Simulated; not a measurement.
The gradient vanishes at this geometry of NH3.

```xyz
4

N      0.0000     0.0000     0.0000
H      1.0071     0.0000     0.0000
H     -0.5036     0.8722     0.0000
H     -0.5036    -0.8722     0.0000
```
Charge 0, spin multiplicity 1.

### Question
A frequency calculation with PBE/6-31G*, restricted follows. What does it show?

### Answer
First-order saddle, 876i cm⁻¹. Harmonic wavenumbers (cm⁻¹): 876i, 1558, 1558, 3578, 3774, 3774. The lowest imaginary mode moves mainly H2, H3, H4. Stepping along it and relaxing lowers the energy by 28.25 kJ/mol: the bonds are kept, in a shape that is pyramidal, angles summing to 315° (that point against this one: sorted bond angles differing by up to 15°), and the point group is then C3v (minimum).
